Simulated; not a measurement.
Species: triplet silylene, SiH₂, net charge 0, triplet state. 
Coordinates optimised at B3LYP-D3(BJ)/def2-TZVP:
```xyz
3

Si     0.0022    -0.0010     0.0949
H      0.0026     1.2826    -0.6513
H     -0.0339    -1.2684    -0.6777
```
Charge 0, spin multiplicity 3.

Wanted: vertical singlet-triplet gap (E(singlet) - E(triplet); the singlet is one closed-shell determinant, which may describe it poorly; each state is the SCF solution reached for its spin; for the singlet the Hartree-Fock reference is unstable and T1 is 0.015), in kcal/mol. Cores are frozen in MP2, double hybrids, RPA and coupled cluster. Open shells: UHF or UKS. Spin-orbit coupling is left out. No relativistic terms. CBS(X,Y): correlation extrapolated as X^-3; Hartree-Fock from the larger set. [CCSD(T)-MP2]/basis is that difference in the basis named.

| level | program | vertical singlet-triplet gap (kcal/mol) | minus last row |
|---|---|---|---|
| HF/def2-SVPD | unnamed code | 6.6 | 17.3 |
| PBE0/def2-TZVPD | unnamed code | -4.2 | 6.5 |
| MP2/def2-SVPD | unnamed code | -3.6 | 7.1 |
| RI-MP2/aug-cc-pV(Q+d)Z | unnamed code | -7.0 | 3.7 |
| RI-MP2/CBS(def2-TZVPPD,def2-QZVPPD)+[CCSD(T)-MP2]/def2-SVPD | unnamed code | -12.1 | -1.4 |
| RI-MP2/CBS(aug-cc-pV(T+d)Z,aug-cc-pV(Q+d)Z)+[CCSD(T)-MP2]/aug-cc-pV(T+d)Z | unnamed code | -11.5 | -0.8 |
| CCSD(T)/CBS(aug-cc-pV(T+d)Z,aug-cc-pV(Q+d)Z) | unnamed code | -10.7 | 0.0 |
